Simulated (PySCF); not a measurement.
# C2H4O (acetaldehyde): levels of theory compared

Aim: a comparison of 3 runs (BLYP/x2c-SVPall, BLYP/x2c-TZVPall, BLYP/x2c-TZVPPall) of C2H4O (acetaldehyde). Input form: a Python script.

Program for the calculation: PySCF 2.14.0.

## Step 1: Starting point

C2H4O has 7 atoms, charge 0, and is taken as a singlet. SMILES: `CC=O`. The shape is that of a GFN2-xTB optimisation.

Bond lengths: C1–C2 1.499 Å, C2–O3 1.198 Å, C1–H4 1.089 Å, C1–H5 1.089 Å, C1–H6 1.085 Å, C2–H7 1.108 Å. Angles: C1–C2–O3 124.8°, C1–C2–H7 114.6°, O3–C2–H7 120.6°, C2–C1–H4 108.9°, C2–C1–H5 109.3°, C2–C1–H6 111.9°, H4–C1–H5 107.0°, H4–C1–H6 109.7°, H5–C1–H6 110.0°.

## Step 2: Energy and one-electron properties at BLYP/x2c-SVPall (sfX2C) (run 1)

File calc.py:

```python
import numpy
from pyscf import gto, scf, dft, lo

mol = gto.M(
    atom=[
    ('C', (-0.508020, 0.328100, -0.228290)),
    ('C', (0.673160, -0.419700, 0.312500)),
    ('O', (1.208210, -1.341800, -0.233890)),
    ('H', (-1.346990, -0.359890, -0.325590)),
    ('H', (-0.276690, 0.690390, -1.228750)),
    ('H', (-0.789060, 1.158230, 0.410870)),
    ('H', (1.039390, -0.055330, 1.293150)),
],
    spin=0,
    verbose=3,
    max_memory=1860,
    basis='x2c-svpall',
)

mf = dft.RKS(mol)
mf.xc = 'blyp'
mf = mf.x2c()
mf.conv_tol = 1e-10
mf.grids.level = 4
mf.kernel()
if not mf.converged:
    mf = mf.newton().run(mf.mo_coeff, mf.mo_occ)

e_final = mf.e_tot
print('E(%s) = %.9f' % ('BLYP', e_final))
dip = mf.dip_moment()
pop, q = mf.mulliken_pop()
quad = mf.quad_moment()
occ = mf.mo_coeff[:, mf.mo_occ > 0]
iaos = lo.vec_lowdin(lo.iao.iao(mol, occ), mf.get_ovlp())
c = iaos.T @ mf.get_ovlp() @ occ
pop_iao, q_iao = scf.hf.mulliken_pop(lo.iao.reference_mol(mol), (c * mf.mo_occ[mf.mo_occ > 0]) @ c.T, numpy.eye(c.shape[0]), verbose=0)
print('IAO charges', numpy.round(q_iao, 4))
```

On the command line:

```
OMP_NUM_THREADS=1 python calc.py
```

Standard output:

```text
converged SCF energy = -153.738942264064
E(BLYP) = -153.738942264
Dipole moment(X, Y, Z, Debye): -1.40439,  1.72457,  0.53337
 ** Mulliken pop  **
pop of  0 C 1s            1.98410
pop of  0 C 2s            0.92350
pop of  0 C 3s            0.01138
pop of  0 C 2px           0.72012
pop of  0 C 2py           0.72425
pop of  0 C 2pz           0.72969
pop of  0 C 3px           0.27169
pop of  0 C 3py           0.25522
pop of  0 C 3pz           0.26772
pop of  0 C 3dxy          0.00720
pop of  0 C 3dyz          0.00543
pop of  0 C 3dz^2         0.00495
pop of  0 C 3dxz          0.00332
pop of  0 C 3dx2-y2       0.00301
pop of  1 C 1s            1.98551
pop of  1 C 2s            0.95744
pop of  1 C 3s            0.24656
pop of  1 C 2px           0.65897
pop of  1 C 2py           0.65329
pop of  1 C 2pz           0.70181
pop of  1 C 3px           0.23810
pop of  1 C 3py           0.21045
pop of  1 C 3pz           0.21320
pop of  1 C 3dxy          0.02001
pop of  1 C 3dyz          0.01891
pop of  1 C 3dz^2         0.01926
pop of  1 C 3dxz          0.00988
pop of  1 C 3dx2-y2       0.01618
pop of  2 O 1s            1.98856
pop of  2 O 2s            1.11206
pop of  2 O 3s            0.65000
pop of  2 O 2px           0.95307
pop of  2 O 2py           0.87200
pop of  2 O 2pz           1.01330
pop of  2 O 3px           0.54725
pop of  2 O 3py           0.43612
pop of  2 O 3pz           0.56359
pop of  2 O 3dxy          0.00427
pop of  2 O 3dyz          0.00425
pop of  2 O 3dz^2         0.00266
pop of  2 O 3dxz          0.00247
pop of  2 O 3dx2-y2       0.00457
pop of  3 H 1s            0.73633
pop of  3 H 2s            0.21050
pop of  3 H 2px           0.01020
pop of  3 H 2py           0.00842
pop of  3 H 2pz           0.00569
pop of  4 H 1s            0.73686
pop of  4 H 2s            0.21210
pop of  4 H 2px           0.00538
pop of  4 H 2py           0.00632
pop of  4 H 2pz           0.01236
pop of  5 H 1s            0.75087
pop of  5 H 2s            0.23172
pop of  5 H 2px           0.00524
pop of  5 H 2py           0.01011
pop of  5 H 2pz           0.00774
pop of  6 H 1s            0.76388
pop of  6 H 2s            0.25284
pop of  6 H 2px           0.00392
pop of  6 H 2py           0.00308
pop of  6 H 2pz           0.01110
 ** Mulliken atomic charges  **
charge of    0C =      0.08841
charge of    1C =      0.05043
charge of    2O =     -0.15417
charge of    3H =      0.02886
charge of    4H =      0.02698
charge of    5H =     -0.00568
charge of    6H =     -0.03483
Traceless quadrupole moment (Debye*A):

IAO charges [-0.4525  0.2602 -0.3482  0.1631  0.1619  0.1413  0.0742]
```

Wall time 8.1 s (1 thread of Intel Xeon at 2.70GHz, shared host); peak memory 0.32 GiB.

Atomic charges (e):

```
atom  Mulliken     IAO
  C1    +0.088  -0.453
  C2    +0.050  +0.260
  O3    -0.154  -0.348
  H4    +0.029  +0.163
  H5    +0.027  +0.162
  H6    -0.006  +0.141
  H7    -0.035  +0.074
```

## Step 3: The charge distribution at BLYP/x2c-TZVPall (sfX2C) (run 2)

File calc.py:

```python
import numpy
from pyscf import gto, scf, dft, lo

mol = gto.Mole()
mol.atom = '''
C     -0.960019     0.620019    -0.431406
C      1.272088    -0.793118     0.590539
O      2.283186    -2.535635    -0.441988
H     -2.545442    -0.680094    -0.615276
H     -0.522868     1.304648    -2.322001
H     -1.491107     2.188737     0.776432
H      1.964162    -0.104559     2.443699
'''
mol.basis = 'x2c-tzvpall'
mol.unit = 'bohr'
mol.verbose = 4
mol.max_memory = 1860
mol.charge = 0
mol.build()

mf = dft.RKS(mol, xc='blyp')
mf = mf.x2c()
mf.conv_tol = 1e-10
mf.grids.level = 4
mf.kernel()
if not mf.converged:
    mf = mf.newton().run(mf.mo_coeff, mf.mo_occ)

e_final = mf.e_tot
print('Final energy', e_final)
mf.analyze()
quad = mf.quad_moment()
occ = mf.mo_coeff[:, mf.mo_occ > 0]
iaos = lo.vec_lowdin(lo.iao.iao(mol, occ), mf.get_ovlp())
c = iaos.T @ mf.get_ovlp() @ occ
pop_iao, q_iao = scf.hf.mulliken_pop(lo.iao.reference_mol(mol), (c * mf.mo_occ[mf.mo_occ > 0]) @ c.T, numpy.eye(c.shape[0]), verbose=0)
print('IAO charges', numpy.round(q_iao, 4))
```

On the command line:

```
OMP_NUM_THREADS=1 python calc.py
```

Standard output:

```text
PySCF version 2.14.0

[... 89 lines left out ...]
Two-electron Energy =                  122.966566910171480
[... 16 lines left out ...]
MO #13  energy= -0.0702470035426899 occ= 0
[... 14 lines left out ...]
MO #28  energy= 0.393731618453638  occ= 0
[... 14 lines left out ...]
MO #43  energy= 1.01799109470742   occ= 0
[... 14 lines left out ...]
MO #58  energy= 1.85022336408324   occ= 0
[... 14 lines left out ...]
MO #73  energy= 2.61655533290094   occ= 0
[... 14 lines left out ...]
MO #88  energy= 3.32713720803229   occ= 0
[... 14 lines left out ...]
MO #103 energy= 5.07609633077426   occ= 0
[... 141 lines left out ...]
Dipole moment(X, Y, Z, Debye): -1.51580,  1.95301,  0.68254
[... 2 lines left out ...]
IAO charges [-0.4803  0.2724 -0.3766  0.1752  0.174   0.1504  0.0849]
```

It took 20 s on 1 thread of Intel Xeon at 2.70GHz, shared host; peak memory 0.62 GiB.

Atomic charges (e):

```
atom  Mulliken     IAO
  C1    -0.244  -0.480
  C2    +0.083  +0.272
  O3    -0.221  -0.377
  H4    +0.121  +0.175
  H5    +0.120  +0.174
  H6    +0.090  +0.150
  H7    +0.049  +0.085
```

## Step 4: Energy and one-electron properties at BLYP/x2c-TZVPPall (sfX2C) (run 3)

File job.py:

```python
# CC=O
import numpy
from pyscf import gto, scf, dft, lo

mol = gto.M(
    atom='''
C     -0.508020     0.328100    -0.228290
C      0.673160    -0.419700     0.312500
O      1.208210    -1.341800    -0.233890
H     -1.346990    -0.359890    -0.325590
H     -0.276690     0.690390    -1.228750
H     -0.789060     1.158230     0.410870
H      1.039390    -0.055330     1.293150
''',
    verbose=3,
    max_memory=1860,
    charge=0,
    basis='x2c-tzvppall',
)

mf = dft.RKS(mol)
mf.xc = 'blyp'
mf = mf.x2c()
mf.grids.level = 4
mf.conv_tol = 1e-10
mf.kernel()
if not mf.converged:
    mf = mf.newton().run(mf.mo_coeff, mf.mo_occ)

e_final = mf.e_tot
print(f'total energy: {e_final:.8f} hartree')
dip = mf.dip_moment()
pop, q = mf.mulliken_pop()
quad = mf.quad_moment()
occ = mf.mo_coeff[:, mf.mo_occ > 0]
iaos = lo.vec_lowdin(lo.iao.iao(mol, occ), mf.get_ovlp())
c = iaos.T @ mf.get_ovlp() @ occ
pop_iao, q_iao = scf.hf.mulliken_pop(lo.iao.reference_mol(mol), (c * mf.mo_occ[mf.mo_occ > 0]) @ c.T, numpy.eye(c.shape[0]), verbose=0)
print('IAO charges', numpy.round(q_iao, 4))
```

On the command line:

```
OMP_NUM_THREADS=1 python job.py
```

Standard output:

```text
converged SCF energy = -153.92890652686
total energy: -153.92890653 hartree
Dipole moment(X, Y, Z, Debye): -1.51574,  1.95079,  0.67903
[... 160 lines left out ...]
IAO charges [-0.4815  0.2723 -0.3766  0.1756  0.1744  0.1508  0.0851]
```

Run time: 26 s. Hardware: 1 thread of Intel Xeon at 2.70GHz, shared host; peak memory 1 GiB.

Atomic charges (e):

```
atom  Mulliken     IAO
  C1    -0.182  -0.481
  C2    +0.065  +0.272
  O3    -0.224  -0.377
  H4    +0.104  +0.176
  H5    +0.104  +0.174
  H6    +0.074  +0.151
  H7    +0.057  +0.085
```

## Step 5: The series

```
run                      level  energy (Eh)  dipole moment (D)  HOMO energy (eV)  LUMO energy (eV)  wall time
  1    BLYP/x2c-SVPall (sfX2C)  -153.738942               2.29             -5.51             -1.59      8.1 s
  2   BLYP/x2c-TZVPall (sfX2C)  -153.927189               2.56             -5.83             -1.91       20 s
  3  BLYP/x2c-TZVPPall (sfX2C)  -153.928907               2.56             -5.83             -1.92       26 s
```

## Step 6: Outcome

| quantity | value |
| --- | --- |
| run 3: total energy | -153.92891 Eh |
| run 3: dipole moment | 2.56 D |
| run 3: HOMO energy | -5.83 eV |
| run 3: LUMO energy | -1.92 eV |
| run 3: HOMO–LUMO gap | 3.91 eV |

In words: The dipole moment (its size) runs from 2.29 D (BLYP/x2c-SVPall) to 2.56 D (BLYP/x2c-TZVPall). The HOMO–LUMO gap runs from 3.91 eV (BLYP/x2c-TZVPPall) to 3.93 eV (BLYP/x2c-SVPall). All runs together took 54 s, the longest 26 s.
